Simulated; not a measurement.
`Cc1cccs1` + HCl → `Clc1cccs1` + CH₄  (substitution at a C–C bond)

Computed with an electronic-structure code on PBE0-D4/def2-TZVP structures; ΔE is electronic, products minus reactants. CCSD(T)/CBS is the MP2 limit (def2-TZVPP, def2-QZVPP) plus CCSD(T) − MP2 in def2-TZVPP, frozen cores. This one scheme is used for every species. Functionals use def2-TZVPP.

`Cc1cccs1`:

Cartesian coordinates in Å:
```
C -0.163 -1.944 0.449
C -0.149 -0.480 0.177
C 0.780 0.243 -0.514
C 0.480 1.627 -0.583
C -0.679 1.941 0.058
S -1.400 0.552 0.744
H 0.719 -2.408 0.005
H -1.046 -2.429 0.026
H -0.151 -2.159 1.521
H 1.656 -0.210 -0.961
H 1.098 2.357 -1.088
H -1.146 2.908 0.165
```

HCl:

Z-matrix (Å, degrees):
```
Cl
H 1 1.279
```

`Clc1cccs1`:

Cartesian coordinates in Å:
```
Cl 1.524 1.842 -1.759
C 0.639 0.880 -0.665
C 0.278 -0.424 -0.823
C -0.455 -0.902 0.292
C -0.629 0.043 1.257
S 0.095 1.528 0.825
H 0.529 -1.006 -1.698
H -0.837 -1.911 0.371
H -1.144 -0.052 2.201
```

CH₄:

Z-matrix (Å, degrees):
```
C
H 1 1.090
H 1 1.090 2 109.5
H 1 1.090 2 109.5 3 -120.0
H 1 1.090 2 109.5 3 120.0
```

```tsv
level	ΔE (kJ/mol)
BLYP-D4	23.9
B97M-V	29.2
r2SCANh	29.7
HF/def2-QZVPP	40.6
```

**Question.** What does CCSD(T)/CBS give? (Best estimate.)

**Answer.** Computed: +35.0 kJ/mol. The listed levels differ from it by -11.1, -5.8, -5.3, 5.6 kJ/mol.

Largest T1 diagnostic among the species: 0.012.

From PBE to PBE0 (25 % exact exchange), in def2-TZVPP and without D4, ΔE moves by +5.8 kJ/mol. In def2-TZVPP, CCSD(T) changes the Hartree–Fock value by −3.7 kJ/mol (the triples alone add −2.6 kJ/mol) and MP2 changes it by −7.1 kJ/mol.

CCSD(T)/CBS has its own doubt, a few kJ/mol and more with outer-core shells, so smaller differences from it don't rank the levels.

Wall times of runs on species here (2 to 12 atoms): BLYP-D4/def2-TZVPP single point (4 runs), 0.2 to 3.2 s each on 2 to 4 threads; PBE0-D4/def2-TZVP vibrational analysis (4 runs), 1.5 s to 3.6 min each on 2 to 4 threads, plus one NVIDIA H100 GPU for one of the runs. The processor was Arm Neoverse V1 (where recorded). Some hosts and some GPUs were shared, so the times are rough. The program was a development build.
